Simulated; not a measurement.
Input file:

```yaml
crystal:
  periodic: [false, false, false]
  atoms:
    - {symbol: Si, position_ang: [0.000000, 0.017298, 0.634160]}
    - {symbol: C, position_ang: [0.000000, -0.142278, -1.251627]}
    - {symbol: H, position_ang: [0.000000, 1.213389, -2.755886]}
basis:
  gaussian: {orbitals: 6-31G}
magnetization: {spin_polarized: true, initial_magnetization: 3}
hamiltonian: {xc: {name: PBE0}}
output: {forces: true, orbitals: {seedname: orbitals}}
```

```sh
$ dft run in.yaml --threads 1 --pin off --events-out ev --progress --plain --max-ram 2393MiB
```

Log:

```
299 factors; integrals over basis functions are off by at most 1.3e-4 eV
mean field evaluation 1: about -8913.7191 eV, gradient 1.5e1 eV
mean field evaluation 2: about -8900.8360 eV, gradient 4.0e1 eV
mean field evaluation 4: about -8915.9221 eV, gradient 9.4e-1 eV
mean field evaluation 8: about -8915.9574 eV, gradient 6.1e-2 eV
mean field evaluation 16: about -8915.9576 eV, gradient 8.7e-4 eV
mean field evaluation 32: about -8915.8374 eV, gradient 9.8e-1 eV
mean field -8915.95764794 eV, -327.6554001086 hartree, gradient 7.2e-6 eV, S^2 3.800472; 5 other end points of the search recorded, 0 dependent functions left out
the calculation of the forces begins
reference -8915.95767114 eV, -327.6554009614 hartree; 12, 9 occupied and 12, 15 virtual orbitals, 299 factors
Total energy: -8915.95767114 eV, -327.6554009614 hartree
Atom 0 at     0.000000     0.017298     0.634160 Å, force     0.000000     0.138937    -0.417648 eV/Å
Atom 1 at     0.000000    -0.142278    -1.251627 Å, force    -0.000000     0.746946    -0.807765 eV/Å
Atom 2 at     0.000000     1.213389    -2.755886 Å, force     0.000000    -0.885883     1.225413 eV/Å
Dipole moment:     0.000000    -0.173633     0.346962 e Å
```

Forces (eV/Å):
```
Si   0.000  0.139 -0.418
C    0.000  0.747 -0.808
H    0.000 -0.886  1.225
```

Ran on 1 thread of Arm Neoverse V2, shared host: 0.81 s wall, 0.15 GiB peak host memory.
